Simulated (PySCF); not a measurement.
Order these species by their calculated properties.

Each SMILES stands for a single optimised conformer of the isolated species (atoms past krypton carry core potentials, spin–orbit coupling is left out); the electronic structure was computed with PySCF and density fitting.

The conformers computed, where there is a choice (atom-mapped SMILES and torsion angles):
- `[CH3:1][O:2][c:3]1[cH:4][cH:5][n:6][cH:7][cH:8]1`: C1–O2–C3–C4 179°
- `[CH:1]#[C:2][CH2:3][CH:4]=[C:5]=[O:6]`: C2–C3–C4–C5 112°
- `[CH3:1][Si:2]([CH3:3])([CH3:4])[C:5]([F:6])([F:7])[Cl:8]`: C1–Si2–C5–F6 179°
- `[N:1]#[C:2][GeH2:3][O:4][SiH3:5]`: C2–Ge3–O4–Si5 -18°

**Question.** Rank by dipole moment, highest first (CAM-B3LYP/def2-SVPD at PBE0-D3(BJ)/def2-SVP geometries).
A. `C1=NCCO1`
B. `COc1ccncc1`
C. `[I][Al]([CH3])[CH3]`
D. `BrC1=C[C@H]1F`
E. `O=C1C=CC=C1`

**Answer.** E (3.45 D), B (3.28 D), C (2.23 D), D (2.05 D), A (1.79 D).

**Question.** Rank by static isotropic polarisability, highest first (CAM-B3LYP/def2-SVPD at PBE0-D3(BJ)/def2-SVP geometries).
A. `[CH3][Al]([CH3])[I]`
B. `COc1ccncc1`
C. `C#CCC=C=O`
D. `F[C@@H]1C=C1Br`
E. `C1N=COC1`

**Answer.** A (87.3 au), B (80.0 au), C (60.8 au), D (55.9 au), E (43.8 au).

**Question.** Give the two extremes of that set as polarisability volumes in Å³.

**Answer.** `C1=NCCO1`: 6.49 Å³; `[CH3][Al]([CH3])[I]`: 12.94 Å³.

**Question.** Rank by vertical ionisation energy, highest first (ΔSCF CAM-B3LYP/def2-SVPD at PBE0-D3(BJ)/def2-SVP geometries).
A. `O=C1C=CC=C1`
B. `Cc1c[n+](C)ccn1`
C. `C(=C=O)CC#C`
D. `F[C@@H]1C=C1Br`
E. `C[Si](C)(C)C(F)(F)Cl`
F. `C1=NCCO1`
G. `N#[C][GeH2][O][SiH3]`

**Answer.** B (14.87 eV), G (11.14 eV), E (10.71 eV), D (10.33 eV), F (9.72 eV), A (9.42 eV), C (9.28 eV).

**Question.** Give the two extremes of that set in kJ/mol.

**Answer.** `C#CCC=C=O`: 896 kJ/mol; `Cc1c[n+](C)ccn1`: 1435 kJ/mol.

**Question.** Rank by electronic spatial extent ⟨r²⟩ about the centre of nuclear charge, lowest first (CAM-B3LYP/def2-SVPD at PBE0-D3(BJ)/def2-SVP geometries).
A. `C1=NCCO1`
B. `N#[C][GeH2][O][SiH3]`
C. `O=C1C=CC=C1`
D. `COc1ccncc1`

**Answer.** A (315 bohr²), C (459 bohr²), B (936 bohr²), D (951 bohr²).

**Question.** Rank by HOMO energy, highest first (CAM-B3LYP/def2-SVPD at PBE0-D3(BJ)/def2-SVP geometries).
A. `Cc1c[n+](C)ccn1`
B. `N#[C][GeH2][O][SiH3]`
C. `N#[C][Pd+]1234(<-[PH3])<-[cH]5[cH]->1[cH]->2[cH-]->3[cH]->45`
D. `C[Si](C)(C)C(F)(F)Cl`
E. `C1=NCCO1`
F. `C#CCC=C=O`

**Answer.** C (-7.39 eV), F (-8.31 eV), E (-8.70 eV), D (-9.94 eV), B (-10.30 eV), A (-14.10 eV).

**Question.** Rank by lowest triplet excitation (Tamm–Dancoff), highest first (TDA CAM-B3LYP/def2-SVPD at PBE0-D3(BJ)/def2-SVP geometries).
A. `O=C1C=CC=C1`
B. `C[Si](C)(C)C(F)(F)Cl`
C. `C#CCC=C=O`
D. `N#[C][GeH2][O][SiH3]`
E. `COC1=CC=NC=C1`
F. `N#[C][Pd+]1234(<-[PH3])<-[cH]5[cH]->1[cH]->2[cH-]->3[cH]->45`

**Answer.** B (6.47 eV), D (5.80 eV), E (4.24 eV), C (3.23 eV), F (2.06 eV), A (1.95 eV).

Time and hardware: 10 timed runs behind this (TDDFT CAM-B3LYP/def2-SVPD; inputs of 7 to 17 atoms) needed 36 s to 6.5 min of wall time each (median 2 min), on one thread of Arm Neoverse V1 or Arm Neoverse V2 (where recorded). Some hosts were shared with other jobs, which can slow a run.
